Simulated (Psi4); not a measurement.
# CH3NO (formaldoxime) at DSD-PBEP86/def2-TZVP (density fitting for correlation)

What is the vertical singlet–triplet gap of CH3NO (formaldoxime) at DSD-PBEP86/def2-TZVP (density fitting for correlation)? 

The calculation is run with Psi4 1.11.

### Step 1. The structure to begin with

The species is CH3NO (6 atoms), meant as a singlet with charge 0. SMILES: `C=NO`. The coordinates come from a PBE0-D4/def2-TZVP relaxation. This is one conformer, not always the lowest.

Bond lengths: C1–N2 1.263 Å, N2–O3 1.378 Å, C1–H4 1.083 Å, C1–H5 1.089 Å, O3–H6 0.961 Å. Angles: C1–N2–O3 112.0°, N2–C1–H4 116.5°, N2–C1–H5 122.7°, N2–O3–H6 103.2°, H4–C1–H5 120.7°.

### Step 2. The energy at DSD-PBEP86/def2-TZVP (density fitting for correlation)

job.py

```python
import psi4

psi4.set_memory('2200 MB')
psi4.set_num_threads(1)
psi4.core.set_output_file('ch3no.out', False)

m = psi4.geometry("""
0 1
C
N 1 1.262977
O 2 1.378233 1 111.99986
H 1 1.083048 2 116.52662 3 -179.99939
H 1 1.089171 4 120.72652 2 179.99969
H 3 0.961441 2 103.22024 1 179.99954
symmetry c1
no_reorient
no_com
""")

options = {'basis': 'def2-TZVP', 'reference': 'rks', 'puream': True, 'e_convergence': 1e-09, 'd_convergence': 1e-08, 'scf_type': 'pk', 'dft_radial_points': 99, 'dft_spherical_points': 590, 'num_frozen_docc': 3}
psi4.set_options(options)

energy_value = psi4.energy('dsd-pbep86', molecule=m)
print('E =', round(energy_value, 9))
```

Started as:

```console
$ python job.py
```

ch3no.out:

```text
[...]
  Running in c1 symmetry.
[...]
  Nuclear repulsion =   71.337752990230015
[...]
  Multiplicity = 1
[...]
  Nalpha       = 12
  Nbeta        = 12
[...]
    Number of basis functions: 111
[...]
   @RKS iter   1:  -169.21352622814825   -6.29126e-01   3.63299e-03 DIIS/ADIIS
[...]
   @RKS iter  12:  -169.28899219415791   -1.84741e-12   2.53631e-09 DIIS
[...]
    Orbital Energies [Eh]
    ---------------------
    Doubly Occupied:
       1A    -20.103350     2A    -15.194393     3A    -10.895232
       4A     -1.328440     5A     -1.063849     6A     -0.758981
       7A     -0.667759     8A     -0.601316     9A     -0.544296
      10A     -0.538342    11A     -0.396844    12A     -0.365061
[...]
  @RKS Final Energy:  -169.28899219415791
   => Energetics <=
    Nuclear Repulsion Energy =             71.3377529902300154
    One-Electron Energy =                -371.8599816845825217
    Two-Electron Energy =                 137.4944376917006537
    DFT Exchange-Correlation Energy =      -6.2612011915060570
    Empirical Dispersion Energy =           0.0000000000000000
    VV10 Nonlocal Energy =                  0.0000000000000000
    Total Energy =                       -169.2889921941579132
[...]
 Multipole Moments:
 ------------------------------------------------------------------------------------
     Multipole            Electronic (a.u.)      Nuclear  (a.u.)        Total (a.u.)
 ------------------------------------------------------------------------------------
 L = 1.  Multiply by 2.5417464519 to convert [e a0] to [Debye]
 Dipole X            :          0.0000004            0.0000026            0.0000031
 Dipole Y            :         -0.3004307            0.3287213            0.0282906
 Dipole Z            :          1.2834354           -1.4310222           -0.1475867
 Magnitude           :                                                    0.1502738
[...]
```

The script printed:

```text
E = -169.604406555
```

Run time: 20 s. Hardware: 1 thread of Intel Xeon Platinum 8375C at 2.90GHz (Ice Lake), shared host; peak memory 0.83 GiB.

### Step 3. The triplet, same level

input.dat

```
memory 2200 mb

molecule {
  0 3
  C     -1.21218372     0.51978807    -1.00060998
  N     -0.11408277    -1.11191485     0.35141347
  O      2.06375100    -0.17787992     1.43212894
  H     -2.94383425    -0.06939074    -1.91880901
  H     -0.48499821     2.42869491    -1.25281283
  H      2.69132905    -1.58931636     2.38867051
  units au
  symmetry c1
}

set globals {
  basis                def2-TZVP
  reference            uks
  puream               true
  e_convergence        1e-09
  d_convergence        1e-08
  scf_type             pk
  dft_radial_points    99
  dft_spherical_points 590
  num_frozen_docc      3
  maxiter              100
}

energy_value = energy('dsd-pbep86')
```

Started as:

```console
$ psi4 -n 1 input.dat output.dat
```

output.dat:

```text
[...]
  Running in c1 symmetry.
[...]
  Nuclear repulsion =   71.337756230480039
[...]
  Multiplicity = 3
[...]
  Nalpha       = 13
  Nbeta        = 11
[...]
    Number of basis functions: 111
[...]
   @UKS iter   1:  -169.00074749861139   -4.16347e-01   4.21228e-03 DIIS/ADIIS
[...]
   @UKS iter  20:  -169.11855973913001    4.66116e-12   4.92168e-09 DIIS
[...]
   @S^2 Observed:                2.015515548E+00
[...]
    Orbital Energies [Eh]
    ---------------------
    Alpha Occupied:
       1A    -20.142733     2A    -15.235568     3A    -10.851851
       4A     -1.371029     5A     -1.099593     6A     -0.792147
       7A     -0.716472     8A     -0.625168     9A     -0.611551
      10A     -0.543414    11A     -0.478258    12A     -0.434960
      13A     -0.204214
    Alpha Virtual:
      14A      0.090433    15A      0.158400    16A      0.187154
      17A      0.200266    18A      0.264532    19A      0.298415
      20A      0.310604    21A      0.373850    22A      0.393256
      23A      0.471572    24A      0.494553    25A      0.539971
[...]
  @UKS Final Energy:  -169.11855973913001
   => Energetics <=
    Nuclear Repulsion Energy =             71.3377562304800392
    One-Electron Energy =                -371.4406999304229657
    Two-Electron Energy =                 137.2500815272698560
    DFT Exchange-Correlation Energy =      -6.2656975664569723
    Empirical Dispersion Energy =           0.0000000000000000
    VV10 Nonlocal Energy =                  0.0000000000000000
    Total Energy =                       -169.1185597391300064
  UHF NO Occupations:
  HONO-2 :   11  A 1.9963043
  HONO-1 :   12  A 1.0000000
[...]
 Multipole Moments:
 ------------------------------------------------------------------------------------
     Multipole            Electronic (a.u.)      Nuclear  (a.u.)        Total (a.u.)
 ------------------------------------------------------------------------------------
 L = 1.  Multiply by 2.5417464519 to convert [e a0] to [Debye]
 Dipole X            :          1.2207510           -0.8937618            0.3269892
 Dipole Y            :         -1.3418194            0.7604033           -0.5814161
 Dipole Z            :          1.3218013           -0.8825308            0.4392705
 Magnitude           :                                                    0.7987022
[...]
```

Run time: 46 s. Hardware: 1 thread of Intel Xeon Platinum 8375C at 2.90GHz (Ice Lake), shared host; peak memory 0.84 GiB.

### Step 4. Summary of results

Level: DSD-PBEP86/def2-TZVP (density fitting for correlation), 3 core orbitals frozen.

| quantity | value |
| --- | --- |
| singlet: total energy | -169.60441 Eh |
| singlet: HOMO energy (SCF part's orbitals) | -9.93 eV |
| singlet: LUMO energy (SCF part's orbitals) | 2.20 eV |
| singlet: HOMO–LUMO gap (SCF part's orbitals) | 12.13 eV |
| triplet: total energy | -169.41072 Eh |
| triplet: HOMO energy (SCF part's orbitals) (highest over α and β) | -5.56 eV |
| triplet: LUMO energy (SCF part's orbitals) (lowest over α and β) | -1.78 eV |
| triplet: ⟨S²⟩ | 2.016 |
| vertical energy of the triplet above the singlet | 5.271 eV |

**Reading.** At this shape the triplet lies 5.27 eV (509 kJ/mol) above the singlet. 
